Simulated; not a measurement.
Conformers and stereoisomers of `FC1CCC1F`, each relaxed with PBE0-D4/def2-TZVP. CBS adds the triple-zeta coupled-cluster correction to the MP2 limit.

Not all of them had a frequency check.

Conformer A:

Z-matrix (Å, degrees):
```
C
C 1 1.530
F 1 1.370 2 118.0
C 1 1.517 2 88.2 3 120.7
H 1 1.094 2 112.3 3 -127.5
C 2 1.545 1 87.2 3 -143.3
H 2 1.091 1 110.3 3 -31.2
H 2 1.088 1 117.8 3 95.7
F 4 1.370 1 117.8 2 143.7
H 4 1.094 1 110.8 2 -90.4
H 6 1.088 2 118.5 1 142.7
H 6 1.091 2 111.7 1 -88.4
```

Conformer B:

Z-matrix (Å, degrees):
```
C
C 1 1.527
F 1 1.364 2 118.5
C 1 1.535 2 89.3 3 121.4
H 1 1.095 2 111.7 3 -127.2
C 2 1.547 1 86.8 3 -142.7
H 2 1.089 1 118.0 3 95.8
H 2 1.090 1 110.3 3 -31.6
F 4 1.377 1 110.7 2 -89.1
H 4 1.092 1 119.3 2 144.9
H 6 1.089 2 117.6 1 139.0
H 6 1.091 2 113.0 1 -91.9
```

**Question.** Which is lowest in electronic energy at CCSD(T)/CBS (frozen core, def2 sets), and by how much? (Estimate.)

**Answer.** Computed: A; B lies 16.4 kJ/mol higher.

**Question.** Give the energies relative to A (kJ/mol) with PBE0-D4/def2-TZVPP, B2PLYP/def2-TZVPP, PBE/def2-TZVPP, PBE0/def2-TZVPP, B3LYP/def2-TZVPP, CCSD(T)/def2-TZVPP, MP2/def2-QZVPP. (Estimate.)

**Answer.** Computed: 
```csv
level,B
PBE0-D4/def2-TZVPP,17.8
B2PLYP/def2-TZVPP,17.1
PBE/def2-TZVPP,17.6
PBE0/def2-TZVPP,18.0
B3LYP/def2-TZVPP,17.1
CCSD(T)/def2-TZVPP,16.3
MP2/def2-QZVPP,17.6
```

B3LYP here is the variant with VWN-RPA as its local correlation; programs differ in this.

Wall times of runs on species here (12 atoms): PBE0-D4/def2-TZVPP single point (2 runs), 1.1 to 1.4 s each; PBE0-D4/def2-TZVP relaxation (2 runs), 7.5 to 12 s each; MP2/def2-QZVPP single point (2 runs), 9.5 to 13 s each; PBE0-D4/def2-TZVP vibrational analysis, 68 s; CCSD(T)/def2-TZVPP single point (2 runs), 78 s to 1.7 min each. They ran on 4 threads of AMD EPYC 9R45. The hosts were shared, so the times are rough. The program was a development build.
